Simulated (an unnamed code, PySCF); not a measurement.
System: C$_{3}$H$_{8}$S, charge 0, multiplicity 1. SMILES: C(CC)S
Structure (B3LYP-D3(BJ)/def2-TZVP (unnamed code) minimum search):
```xyz
12

C     -2.4057     0.1959    -0.1095
C     -0.9818     0.3628     0.4177
C      0.0462    -0.3022    -0.4884
S      1.7678    -0.2020     0.1171
H     -2.6783    -0.8597    -0.1806
H     -3.1274     0.6822     0.5488
H     -2.5142     0.6342    -1.1043
H     -0.7434     1.4264     0.5089
H     -0.8972    -0.0589     1.4217
H     -0.0003     0.1052    -1.4992
H     -0.1489    -1.3738    -0.5657
H      1.8724     1.1370     0.0777
```

PBE beside other levels, property by property. Cores are frozen in the correlated levels unless marked. Open shells are spin-unrestricted. Spin-orbit coupling is left out. No relativistic terms. CBS(X,Y): correlation extrapolated as X^-3; Hartree-Fock from the larger set. The bracket is a focal-point correction in the basis named. Rows marked 298 K are enthalpies with B3LYP-D3(BJ) harmonic zero-point and thermal terms from PySCF. Enthalpies of formation rest on the atoms' values in the G2/97 table (older ones for B and Si), with no core term in the frozen-core levels. The coupled-cluster column (unnamed code) is a level with limits of its own: (a) RI-MP2/CBS(aug-cc-pV(T+d)Z,aug-cc-pV(Q+d)Z)+[CCSD(T)-MP2]/aug-cc-pV(T+d)Z; (b) RI-MP2/CBS(cc-pV(T+d)Z,cc-pV(Q+d)Z)+[CCSD(T)-MP2]/cc-pV(T+d)Z.

```csv
property,r2SCAN/def2-TZVPD (unnamed code),B3LYP-D3(BJ)/def2-TZVPD (unnamed code + dftd3),CCSD(T)/aug-cc-pV(D+d)Z (unnamed code),coupled cluster,measured
enthalpy of formation at 298 K by atomisation (kcal/mol),-15.7,-16.6,46.7,-17.0 (a),-16.2
"C-C bond dissociation enthalpy, 298 K, to [CH2]C + [CH2]S (kcal/mol)",72.8,76.7,82.2,83.4 (a),-
"C-S bond dissociation enthalpy, 298 K, to [CH2]CC + [SH] (HS) (kcal/mol)",69.6,70.9,71.3,76.2 (b),-
```

Measured values: CRC Handbook, as tabulated in the package chemicals; they hold spin-orbit effects, and any other conformers, which all levels lack, and core correlation, which the frozen-core levels lack. This is an older compilation, not checked against later work.

What does PBE/def2-TZVPD (unnamed code) give for each property, and on which side of the measured value, or else of coupled cluster, does it fall?


- enthalpy of formation at 298 K by atomisation: PBE lies 11.1 kcal/mol below the measured value; PBE gives -27.3 kcal/mol.
- C-C bond dissociation enthalpy, 298 K, to [CH2]C + [CH2]S: PBE lies 6.3 kcal/mol below coupled cluster; PBE gives 77.1 kcal/mol.
- C-S bond dissociation enthalpy, 298 K, to [CH2]CC + [SH] (HS): PBE lies 2.0 kcal/mol below coupled cluster; PBE gives 74.2 kcal/mol.
